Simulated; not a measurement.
**SiP₂H (sextet): trial inputs and their diagnosis**

1 input is run for SiP₂H (sextet) as typed; the log has to tell whether the result can be used and what must change.

Computed with an electronic-structure code, Gaussian basis. Level: the settings change from run to run.

25 further runs of the same task are left out: 11 that didn't finish, 14 set aside as unsound or not needed.

### 1 The system

The geometry is a PBE0/def2-TZVP stationary point (not a proven minimum) of the parent state, kept for this charge and spin.

4 atoms, charge 0, spin multiplicity 6.

Atoms are counted from 1 here; the program's logs count them from 0.

Bond lengths: P1–Si2 2.115 Å, P1–H4 1.424 Å, Si2–P3 2.201 Å. Angles: Si2–P1–H4 96.7°, P1–Si2–P3 110.2°.

### 2 Attempt 1

The input, in.yaml:

```yaml
crystal:
  periodic: [false, false, false]
  atoms:
    - {symbol: P, position_ang: [0.000000, -0.439635, 1.712071]}
    - {symbol: Si, position_ang: [0.000000, 0.841866, 0.028977]}
    - {symbol: P, position_ang: [0.000000, -0.342749, -1.826264]}
    - {symbol: H, position_ang: [0.000000, 0.584513, 2.701693]}
basis:
  gaussian: {orbitals: 6-31G}
magnetization: {spin_polarized: false, initial_magnetization: 5}
correlation: {method: sc_nevpt2, electrons: all}
```

Launch:

```sh
$ dft run in.yaml --threads 1 --pin off --events-out ev --progress --plain --max-ram 2393MiB
```

Output:

```text
Error: this correlation method needs an active space: name one as the reference
```

Run time: 0.03 s. Hardware: 1 thread of Arm Neoverse V2, shared host.

What is wrong: The run was refused. This method needs an active space and has none. Cure: add an active_space block.

### 3 Summary

```csv
attempt,level,ended,cause,time
1,'sc_nevpt2'/6-31G,refused,this method needs an active space and has none,0.03 s
```

1 refused.
